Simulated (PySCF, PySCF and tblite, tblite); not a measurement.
# C₄H₁₀O₂: conformers and averaged spectra, part 3 of 4

PySCF and tblite. Atoms count from 0.

## 14. Couplings, conformer 3: B3LYP/6-31G*+pcJ-1

Job settings and geometry (Å):

```
{"job": {"xc": "B3LYP", "basis": {"default": "6-31G*", "H": "pcJ-1"}, "nuclei": ["H", "F", "P", "Si", "B"], "kind": "j"}, "charge": 0, "multiplicity": 1}
C      1.981479     0.957007    -0.242107
C      1.432474    -0.461126    -0.365674
O      0.069724    -0.519488    -0.744555
C     -0.866593    -0.235302     0.258329
C     -2.203872    -0.814851    -0.198299
O     -0.962499     1.135080     0.530714
H      1.460175     1.498265     0.543156
H      3.040831     0.915322    -0.002734
H      1.852895     1.489634    -1.181369
H      1.959937    -1.001714    -1.156523
H      1.570896    -0.998359     0.583786
H     -0.554537    -0.685955     1.214704
H     -2.123851    -1.892901    -0.294785
H     -2.974164    -0.567898     0.526681
H     -2.465812    -0.395356    -1.166936
H     -1.224684     1.586585    -0.281292
```

Standard output:

```text
coarse grid: 12720 points
cycle   1  E = -308.8002499869  dE =  6.109e-01  |g| = 8.733e-01  |ddm| = 3.154e+00
cycle   2  E = -308.6672119817  dE =  1.330e-01  |g| = 1.219e+00  |ddm| = 1.639e+00
cycle   3  E = -308.9492282430  dE = -2.820e-01  |g| = 9.973e-02  |ddm| = 1.026e+00
cycle   4  E = -308.9510791961  dE = -1.851e-03  |g| = 3.837e-02  |ddm| = 9.949e-02
cycle   5  E = -308.9514011464  dE = -3.220e-04  |g| = 1.017e-02  |ddm| = 3.418e-02
cycle   6  E = -308.9514167931  dE = -1.565e-05  |g| = 4.420e-03  |ddm| = 1.060e-02
cycle   7  E = -308.9514206046  dE = -3.811e-06  |g| = 4.130e-04  |ddm| = 3.680e-03
final grid: 120968 points
cycle   8  E = -308.9009617018  dE = -4.192e-05  |g| = 6.803e-03  |ddm| = 2.251e-02
cycle   9  E = -308.9009572287  dE =  4.473e-06  |g| = 8.074e-03  |ddm| = 1.185e-02
cycle  10  E = -308.9009734774  dE = -1.625e-05  |g| = 7.080e-04  |ddm| = 6.425e-03
cycle  11  E = -308.9009735607  dE = -8.327e-08  |g| = 2.242e-04  |ddm| = 7.173e-04
cycle  12  E = -308.9009735697  dE = -9.023e-09  |g| = 5.130e-05  |ddm| = 2.015e-04
cycle  13  E = -308.9009735701  dE = -4.020e-10  |g| = 2.196e-05  |ddm| = 5.258e-05
converged SCF energy = -308.9009735701

Indirect spin-spin couplings (Hz)
  i      j    bonds     total        FC       PSO       DSO        SD
  6 H    7 H    2    -14.286   -13.799     2.094    -2.580         -
  6 H    8 H    2    -12.995   -12.567     1.956    -2.383         -
  6 H    9 H    3     14.748    15.690     1.841    -2.783         -
  6 H   10 H    3      5.016     5.065     0.183    -0.232         -
  6 H   11 H    5      0.197     0.013    -0.478     0.662         -
  6 H   12 H    6     -0.333    -0.023     0.704    -1.014         -
  6 H   13 H    6     -0.230     0.001     0.529    -0.760         -
  6 H   14 H    6     -0.219     0.021     0.518    -0.758         -
  7 H    8 H    2    -14.112   -13.604     2.170    -2.678         -
  7 H    9 H    3      2.589     2.676     0.369    -0.456         -
  7 H   10 H    3      1.803     1.861     0.298    -0.356         -
  7 H   11 H    5     -0.251    -0.003     0.549    -0.797         -
  7 H   12 H    6     -0.332    -0.033     0.706    -1.006         -
  7 H   14 H    6     -0.280     0.040     0.736    -1.056         -
  7 H   15 H    6     -0.412    -0.030     0.874    -1.255         -
  8 H    9 H    3      4.671     4.764     0.320    -0.414         -
  8 H   10 H    3     13.420    14.358     1.843    -2.782         -
  8 H   11 H    5     -0.422    -0.001     0.903    -1.324         -
  8 H   12 H    6     -0.302    -0.014     0.663    -0.951         -
  8 H   13 H    6     -0.264     0.032     0.678    -0.973         -
  8 H   15 H    6      0.307     0.060    -0.585     0.832         -
  9 H   10 H    2    -12.036   -11.614     1.643    -2.065         -
  9 H   11 H    4     -0.737    -0.240     1.031    -1.529         -
  9 H   12 H    5     -0.242    -0.045     0.405    -0.602         -
  9 H   13 H    5     -0.489    -0.052     1.007    -1.444         -
  9 H   14 H    5     -0.332    -0.054     0.647    -0.925         -
  9 H   15 H    5     -0.482    -0.012     0.973    -1.442         -
 10 H   11 H    4      0.447    -0.369    -1.708     2.524         -
 10 H   13 H    5     -0.440    -0.148     0.679    -0.971         -
 10 H   14 H    5     -0.333     0.093     0.950    -1.375         -
 10 H   15 H    5     -0.679    -0.079     1.255    -1.855         -
 11 H   12 H    3      2.794     2.773     0.152    -0.131         -
 11 H   13 H    3      2.237     2.270     0.255    -0.288         -
 11 H   14 H    3      9.782    10.717     1.834    -2.769         -
 11 H   15 H    3     15.969    17.427     2.956    -4.414         -
 12 H   13 H    2    -13.276   -12.758     2.170    -2.687         -
 12 H   14 H    2    -14.458   -14.030     2.048    -2.475         -
 12 H   15 H    4     -1.370    -0.758     1.351    -1.963         -
 13 H   14 H    2    -13.066   -12.595     2.102    -2.572         -
 13 H   15 H    4     -0.422    -0.226     0.432    -0.628         -
 14 H   15 H    4      0.302    -0.220    -1.138     1.659         -
```

It took 31 s on 1 thread of Intel Xeon at 2.70GHz, shared host; peak memory 0.84 GiB.

In short: HOMO -7.17 eV, LUMO 1.37 eV; dipole 0.38 D.

## 15. Couplings, conformer 4: B3LYP/6-31G*+pcJ-1

Job settings and geometry (Å):

```
{"job": {"xc": "B3LYP", "basis": {"default": "6-31G*", "H": "pcJ-1"}, "nuclei": ["H", "F", "P", "Si", "B"], "kind": "j"}, "charge": 0, "multiplicity": 1}
C     -0.025457    -2.428619     0.476331
C      0.549893    -1.028746     0.334456
O     -0.359154    -0.249246    -0.411283
C      0.051962     1.069722    -0.698254
C     -0.426810     2.041788     0.386371
O     -0.443757     1.411562    -1.951512
H     -0.981538    -2.384985     0.990287
H     -0.180805    -2.864316    -0.506463
H      0.658526    -3.053655     1.043345
H      0.708279    -0.582293     1.327835
H      1.521010    -1.063247    -0.182593
H      1.148652     1.117010    -0.789197
H     -0.170327     3.057239     0.098967
H     -1.505899     1.959099     0.496574
H      0.043928     1.808353     1.337205
H     -1.384900     1.199277    -1.963480
```

Standard output:

```text
coarse grid: 12720 points
cycle   1  E = -308.7901866062  dE =  6.183e-01  |g| = 8.888e-01  |ddm| = 3.153e+00
cycle   2  E = -308.6355226393  dE =  1.547e-01  |g| = 1.274e+00  |ddm| = 1.750e+00
cycle   3  E = -308.9441394468  dE = -3.086e-01  |g| = 1.087e-01  |ddm| = 1.124e+00
cycle   4  E = -308.9463264615  dE = -2.187e-03  |g| = 4.360e-02  |ddm| = 1.101e-01
cycle   5  E = -308.9467205014  dE = -3.940e-04  |g| = 1.148e-02  |ddm| = 3.698e-02
cycle   6  E = -308.9467417625  dE = -2.126e-05  |g| = 4.061e-03  |ddm| = 1.132e-02
cycle   7  E = -308.9467451556  dE = -3.393e-06  |g| = 4.336e-04  |ddm| = 3.629e-03
final grid: 120968 points
cycle   8  E = -308.8964619110  dE = -4.092e-05  |g| = 7.014e-03  |ddm| = 2.226e-02
cycle   9  E = -308.8964569387  dE =  4.972e-06  |g| = 8.400e-03  |ddm| = 1.207e-02
cycle  10  E = -308.8964743389  dE = -1.740e-05  |g| = 7.961e-04  |ddm| = 6.510e-03
cycle  11  E = -308.8964744512  dE = -1.123e-07  |g| = 2.108e-04  |ddm| = 8.325e-04
cycle  12  E = -308.8964744592  dE = -7.968e-09  |g| = 5.442e-05  |ddm| = 1.971e-04
cycle  13  E = -308.8964744597  dE = -5.216e-10  |g| = 2.030e-05  |ddm| = 5.586e-05
converged SCF energy = -308.8964744597

Indirect spin-spin couplings (Hz)
  i      j    bonds     total        FC       PSO       DSO        SD
  6 H    7 H    2    -13.224   -12.720     2.125    -2.628         -
  6 H    8 H    2    -13.988   -13.420     2.238    -2.806         -
  6 H    9 H    3      4.955     5.059     0.291    -0.395         -
  6 H   10 H    3     13.678    14.640     1.889    -2.851         -
  6 H   11 H    5     -0.357     0.030     0.905    -1.292         -
  6 H   12 H    6     -0.262     0.011     0.636    -0.909         -
  7 H    8 H    2    -13.910   -13.335     2.240    -2.815         -
  7 H    9 H    3     13.589    14.546     1.887    -2.844         -
  7 H   10 H    3      4.971     5.084     0.314    -0.427         -
  7 H   11 H    5     -0.250    -0.011     0.534    -0.772         -
  7 H   12 H    6     -0.223     0.099     0.756    -1.078         -
  7 H   13 H    6     -0.231    -0.012     0.496    -0.715         -
  7 H   14 H    6     -0.227     0.050     0.641    -0.918         -
  8 H    9 H    3      2.128     2.215     0.328    -0.415         -
  8 H   10 H    3      2.175     2.271     0.336    -0.432         -
  8 H   11 H    5     -0.395    -0.157     0.609    -0.846         -
  8 H   13 H    6     -0.188     0.061     0.577    -0.826         -
  8 H   15 H    6     -0.254     0.058     0.710    -1.023         -
  9 H   10 H    2     -7.775    -7.446     1.548    -1.877         -
  9 H   11 H    4      0.435     0.285    -0.245     0.395         -
  9 H   12 H    5     -0.325    -0.088     0.560    -0.797         -
  9 H   14 H    5      0.432    -0.270    -1.706     2.407         -
  9 H   15 H    5     -0.477    -0.001     1.058    -1.534         -
 10 H   11 H    4      0.450    -0.282    -1.512     2.243         -
 10 H   12 H    5     -0.329    -0.021     0.731    -1.039         -
 10 H   13 H    5     -0.395     0.048     1.021    -1.464         -
 10 H   15 H    5     -0.508    -0.021     1.033    -1.520         -
 11 H   12 H    3      1.806     1.822     0.241    -0.257         -
 11 H   13 H    3      9.850    10.776     1.828    -2.755         -
 11 H   14 H    3      2.704     2.676     0.135    -0.107         -
 11 H   15 H    3     15.056    16.517     2.992    -4.453         -
 12 H   13 H    2    -13.291   -12.835     2.089    -2.545         -
 12 H   14 H    2    -13.620   -13.150     2.127    -2.596         -
 12 H   15 H    4     -0.504    -0.138     0.802    -1.168         -
 13 H   14 H    2    -13.781   -13.370     2.022    -2.433         -
 13 H   15 H    4      0.171    -0.229    -0.904     1.304         -
 14 H   15 H    4     -1.294    -0.649     1.361    -2.005         -
```

Wall time 30 s (1 thread of Intel Xeon at 2.70GHz, shared host); peak memory 0.85 GiB.

This run: HOMO -6.98 eV, LUMO 1.37 eV; dipole 1.49 D.

## 16. Averages: properties at PBE0/pcSseg-1

Job settings and geometry (Å):

```
{"job": {"study": "conf", "smiles": "CCO[C@H](C)O", "search": {"seed": 4103, "n_embed": 150, "ff_keep": 22, "window": 3.0, "nmax": 10, "temps": [200, 250, 298.15, 350, 400], "t_ref": 298.15, "order": 0.0005}, "level": {"nmr": {"xc": "PBE0", "basis": "pcSseg-1"}, "sp": {"xc": "TPSS", "basis": "def2-TZVP"}, "j": {"xc": "B3LYP", "basis": {"default": "6-31G*", "H": "pcJ-1"}, "nuclei": ["H", "F", "P", "Si", "B"]}}, "kind": "conf"}, "charge": 0, "multiplicity": 1}
C      2.396354     0.651385     0.004712
C      1.298245    -0.345049    -0.324829
O      0.057734     0.340845    -0.339425
C     -1.049272    -0.471321    -0.614151
C     -2.240455     0.451807    -0.850613
O     -1.288714    -1.390097     0.414338
H      3.360454     0.150785     0.007776
H      2.406506     1.446885    -0.735095
H      2.218619     1.092005     0.981676
H      1.472376    -0.800083    -1.311886
H      1.268901    -1.151123     0.420828
H     -0.856829    -1.096454    -1.502110
H     -2.389459     1.079947     0.024655
H     -2.045483     1.088378    -1.707436
H     -3.131999    -0.141921    -1.029940
H     -1.484576    -0.897046     1.221318
```

Standard output:

```text
conformer  sym    E(xTB)   E(DFT)   G(298.15 K)  weight  dipole/D
    1     C1      0.309    0.000    0.000   0.8255    0.470
    2     C1      0.195    0.806    1.055   0.1392    0.390
    3     C1      0.000    1.477    1.936   0.0314    0.396
    4     C1      2.985    3.566    3.168   0.0039    1.536

mean shielding (ppm) by class
class atoms           200 K      250 K   298.15 K      350 K      400 K
  0 C  0            169.403    169.466    169.507    169.532    169.544
  1 C  1            120.591    120.673     120.72    120.742    120.744
  2 O  2            224.533    224.655    224.766    224.886    225.004
  3 C  3             87.541     87.681     87.779     87.847     87.885
  4 C  4            159.505    159.499    159.495    159.496    159.503
  5 O  5            241.182    240.987    240.753    240.482    240.219
  6 H  6,7,8         30.446      30.45     30.452     30.454     30.454
  7 H  9             28.261      28.22     28.184      28.15     28.122
  8 H  10            27.467     27.496     27.524     27.551     27.575
  9 H  11            26.933     26.932      26.93     26.929     26.929
 10 H  12,13,14      30.448     30.449     30.449      30.45     30.451
 11 H  15            31.135     31.132     31.127     31.121     31.113
```

The search (ETKDG, MMFF94s, GFN2-xTB) embedded 150 structures, kept 10 distinct ones after the force field and 5 after xTB; 4 were carried on (window 3.0 kcal/mol at the search's own energies). Energies: TPSS/def2-TZVP with D3(BJ).

The conformers at 298 K:

| no. | group | mirror pair | ΔE xTB | ΔE DFT | ΔG | weight (%) | μ (D) | C0–C1–O2–C3 (°) | C1–O2–C3–O5 (°) | O2–C3–O5–H15 (°) | A, B, C (GHz) |
| --- | --- | --- | --- | --- | --- | --- | --- | --- | --- | --- | --- |
| 1 | C1 | no | 0.31 | 0.00 | 0.00 | 82.5 | 0.47 | -179 | 67 | 62 | 7.38, 1.97, 1.69 |
| 2 | C1 | no | 0.20 | 0.81 | 1.05 | 13.9 | 0.39 | 84 | 68 | 61 | 6.36, 2.15, 1.88 |
| 3 | C1 | no | 0.00 | 1.48 | 1.94 | 3.1 | 0.40 | -77 | 76 | 60 | 6.70, 2.35, 1.89 |
| 4 | C1 | no | 2.98 | 3.57 | 3.17 | 0.4 | 1.54 | -177 | 146 | 50 | 7.20, 1.92, 1.67 |

Energies in kcal/mol. ΔG holds xTB vibrations and rotation, symmetry numbers and mirror pairs.

Weights (%) by temperature:

| no. | 200 K | 250 K | 298 K | 350 K | 400 K |
| --- | --- | --- | --- | --- | --- |
| 1 | 91.7 | 86.9 | 82.5 | 78.2 | 74.5 |
| 2 | 7.4 | 11.0 | 13.9 | 16.5 | 18.4 |
| 3 | 0.9 | 2.0 | 3.1 | 4.4 | 5.7 |
| 4 | 0.0 | 0.1 | 0.4 | 0.9 | 1.5 |

Other ways of weighting, at the same temperature:

| scheme | 1 | 2 | 3 | 4 | mean μ (D) |
| --- | --- | --- | --- | --- | --- |
| DFT free energy | 83 | 14 | 3 | 0 | 0.46 |
| DFT energy, symmetry counted | 75 | 19 | 6 | 0 | 0.45 |
| DFT energy alone | 75 | 19 | 6 | 0 | 0.45 |
| xTB energy, symmetry counted | 26 | 31 | 43 | 0 | 0.42 |
| xTB free energy | 39 | 31 | 30 | 1 | 0.43 |
| lowest conformer only | 100 | 0 | 0 | 0 | 0.47 |
| equal weights | 25 | 25 | 25 | 25 | 0.70 |
| conformers found from three starts alone | 85 | 14 | 0 | 0 | 0.46 |

Shifts against references run at the same level (17O H2O 336.1, 13C TMS 186.9, 1H TMS 31.72 ppm of shielding), by class of atoms, at 298 K:

| atoms | environment | no. 1 | no. 2 | no. 3 | average |
| --- | --- | --- | --- | --- | --- |
| C3 | sp3 carbon bearing two oxygens | 99.7 | 94.6 | 103.8 | 99.1 |
| C1 | sp3 CH2 bonded to O | 66.6 | 62.6 | 72.2 | 66.2 |
| C4 | methyl carbon | 27.4 | 27.5 | 28.1 | 27.4 |
| C0 | methyl carbon | 17.7 | 15.1 | 20.7 | 17.4 |
| H11 | hydrogen on an sp3 carbon bearing two oxygens | 4.78 | 4.85 | 4.71 | 4.79 |
| H10 | hydrogen on an sp3 CH2 bonded to O | 4.30 | 3.69 | 3.65 | 4.19 |
| H9 | hydrogen on an sp3 CH2 bonded to O | 3.38 | 4.27 | 4.18 | 3.53 |
| H12, H13, H14 | hydrogen on a methyl carbon | 1.27 | 1.25 | 1.25 | 1.27 |
| H6, H7, H8 | hydrogen on a methyl carbon | 1.28 | 1.12 | 1.47 | 1.26 |
| H15 | hydrogen on an alcohol oxygen | 0.58 | 0.54 | 0.97 | 0.59 |
| O2 | ether oxygen | 111.8 | 108.1 | 114.2 | 111.3 |
| O5 | alcohol oxygen | 94.8 | 94.2 | 114.9 | 95.3 |

Couplings (Hz, B3LYP/6-31G*+pcJ-1; one pair named for each class), from conformers that hold 100 % of the weight:

| pair | bonds | no. 1 | no. 2 | no. 3 | average |
| --- | --- | --- | --- | --- | --- |
| H6–H7 | 2 | -13.7 | -13.7 | -13.8 | -13.7 |
| H12–H13 | 2 | -13.6 | -13.6 | -13.6 | -13.6 |
| H9–H10 | 2 | -9.1 | -12.4 | -12.0 | -9.6 |
| H11–H15 | 3 | 16.1 | 16.0 | 16.0 | 16.1 |
| H6–H10 | 3 | 7.2 | 7.2 | 6.8 | 7.2 |
| H6–H9 | 3 | 7.0 | 6.8 | 7.3 | 7.0 |
| H11–H12 | 3 | 4.9 | 4.9 | 4.9 | 4.9 |
| H12–H15 | 4 | -0.5 | -0.5 | -0.5 | -0.5 |

Effective distances for nuclear Overhauser effects, ⟨r⁻⁶⟩^(−1/6) over all pairs of two classes (Å): H9···H10 1.78; H9···H11 2.40; H6···H9 2.61; H6···H10 2.61; H11···H12 2.62; H12···H15 2.78; H11···H15 2.80; H10···H11 2.86.

## 17. Shieldings, conformer 1: PW91/6-311+G(2d,p)

Job settings and geometry (Å):

```
{"job": {"xc": "PW91", "basis": "6-311+G(2d,p)", "scf": {"guess": "huckel"}, "kind": "nmr", "pop": false}, "charge": 0, "multiplicity": 1}
C      2.396354     0.651385     0.004712
C      1.298245    -0.345049    -0.324829
O      0.057734     0.340845    -0.339425
C     -1.049272    -0.471321    -0.614151
C     -2.240455     0.451807    -0.850613
O     -1.288714    -1.390097     0.414338
H      3.360454     0.150785     0.007776
H      2.406506     1.446885    -0.735095
H      2.218619     1.092005     0.981676
H      1.472376    -0.800083    -1.311886
H      1.268901    -1.151123     0.420828
H     -0.856829    -1.096454    -1.502110
H     -2.389459     1.079947     0.024655
H     -2.045483     1.088378    -1.707436
H     -3.131999    -0.141921    -1.029940
H     -1.484576    -0.897046     1.221318
```

Standard output:

```text
final grid: 120968 points
cycle   1  E = -300.0916061260  dE =  5.857e+00  |g| = 6.277e+00  |ddm| = 5.798e+00
cycle   2  E = -281.6174146641  dE =  1.847e+01  |g| = 8.412e+00  |ddm| = 9.898e+01
cycle   3  E = -300.2635731448  dE = -1.865e+01  |g| = 3.802e+00  |ddm| = 9.523e+01
cycle   4  E = -288.9110569523  dE =  1.135e+01  |g| = 7.125e+00  |ddm| = 2.517e+01
cycle   5  E = -307.6203348741  dE = -1.871e+01  |g| = 2.594e+00  |ddm| = 1.299e+01
cycle   6  E = -299.8659837768  dE =  7.754e+00  |g| = 4.053e+00  |ddm| = 2.066e+01
cycle   7  E = -308.5525639839  dE = -8.687e+00  |g| = 1.128e+00  |ddm| = 2.067e+01
cycle   8  E = -308.7211133466  dE = -1.685e-01  |g| = 7.896e-01  |ddm| = 1.177e+00
cycle   9  E = -308.8256633592  dE = -1.046e-01  |g| = 4.487e-01  |ddm| = 9.842e-01
cycle  10  E = -308.8595303766  dE = -3.387e-02  |g| = 1.979e-01  |ddm| = 6.854e-01
cycle  11  E = -308.8661850473  dE = -6.655e-03  |g| = 7.241e-02  |ddm| = 2.961e-01
cycle  12  E = -308.8673550031  dE = -1.170e-03  |g| = 1.417e-02  |ddm| = 8.076e-02
cycle  13  E = -308.8673966785  dE = -4.168e-05  |g| = 2.537e-03  |ddm| = 1.417e-02
cycle  14  E = -308.8673983023  dE = -1.624e-06  |g| = 7.673e-04  |ddm| = 4.303e-03
cycle  15  E = -308.8673984318  dE = -1.295e-07  |g| = 2.247e-04  |ddm| = 1.238e-03
cycle  16  E = -308.8673984426  dE = -1.072e-08  |g| = 4.475e-05  |ddm| = 1.922e-04
cycle  17  E = -308.8673984428  dE = -2.792e-10  |g| = 3.139e-05  |ddm| = 8.373e-05
converged SCF energy = -308.8673984428

GIAO shielding tensors (ppm)
atom      isotropic    diamagn.    paramagn.     s11        s22        s33       span
  0 C      167.353     244.365     -77.013    152.162    164.822    185.074     32.913
  1 C      115.697     239.339    -123.642     79.840    105.285    161.967     82.126
  2 O      196.083     388.485    -192.403    143.097    183.272    261.879    118.782
  3 C       81.325     241.083    -159.757     56.392     81.795    105.789     49.396
  4 C      157.324     243.453     -86.129    136.783    147.704    187.486     50.703
  5 O      224.193     383.381    -159.188    162.784    222.774    287.021    124.238
  6 H       30.825      29.729       1.096     27.225     28.198     37.051      9.826
  7 H       30.613      30.417       0.196     27.234     29.040     35.564      8.330
  8 H       30.720      30.504       0.216     27.202     29.250     35.710      8.507
  9 H       28.330      29.527      -1.197     24.292     28.008     32.690      8.397
 10 H       27.280      29.428      -2.148     22.436     28.427     30.977      8.542
 11 H       26.763      29.682      -2.919     25.125     25.850     29.314      4.188
 12 H       30.943      30.029       0.914     28.555     29.793     34.481      5.926
 13 H       30.488      30.033       0.456     26.725     28.764     35.976      9.252
 14 H       30.596      29.202       1.394     27.194     28.578     36.016      8.822
 15 H       31.701      31.615       0.086     26.559     28.475     40.069     13.509
```

Run time: 69 s. Hardware: 1 thread of Intel Xeon at 2.70GHz, shared host; peak memory 0.77 GiB.

This run: HOMO -6.22 eV, LUMO -0.47 eV; dipole 0.50 D.

## 18. Single-point energy, conformer 1: r2SCAN/def2-SVP

Changed since step 17:

```diff
@@ -1,2 +1,2 @@
-{"job": {"xc": "PW91", "basis": "6-311+G(2d,p)", "scf": {"guess": "huckel"}, "kind": "nmr", "pop": false}, "charge": 0, "multiplicity": 1}
+{"job": {"xc": "r2SCAN", "basis": "def2-SVP", "kind": "sp"}, "charge": 0, "multiplicity": 1}
 C      2.396354     0.651385     0.004712
```

Standard output:

```text
coarse grid: 55800 points
cycle   1  E = -308.3316941117  dE =  4.463e-01  |g| = 8.555e-01  |ddm| = 3.836e+00
cycle   2  E = -308.1426935084  dE =  1.890e-01  |g| = 1.305e+00  |ddm| = 2.059e+00
cycle   3  E = -308.4757235732  dE = -3.330e-01  |g| = 1.152e-01  |ddm| = 1.367e+00
cycle   4  E = -308.4782626538  dE = -2.539e-03  |g| = 4.354e-02  |ddm| = 1.313e-01
cycle   5  E = -308.4786542084  dE = -3.916e-04  |g| = 1.362e-02  |ddm| = 4.489e-02
cycle   6  E = -308.4786844082  dE = -3.020e-05  |g| = 5.057e-03  |ddm| = 1.640e-02
cycle   7  E = -308.4786897831  dE = -5.375e-06  |g| = 5.997e-04  |ddm| = 5.020e-03
final grid: 120968 points
cycle   8  E = -308.4799810938  dE = -5.543e-07  |g| = 2.102e-03  |ddm| = 5.568e-03
cycle   9  E = -308.4799801240  dE =  9.698e-07  |g| = 3.086e-03  |ddm| = 4.662e-03
cycle  10  E = -308.4799819508  dE = -1.827e-06  |g| = 2.717e-04  |ddm| = 2.804e-03
cycle  11  E = -308.4799819670  dE = -1.623e-08  |g| = 4.348e-05  |ddm| = 2.884e-04
cycle  12  E = -308.4799819675  dE = -4.165e-10  |g| = 1.667e-05  |ddm| = 6.670e-05
converged SCF energy = -308.4799819675
```

Run time: 17 s. Hardware: 1 thread of Intel Xeon at 2.70GHz, shared host; peak memory 0.57 GiB.

This run: HOMO -6.26 eV, LUMO 1.80 eV; dipole 0.46 D.

(Continued in part 4 of 4.)
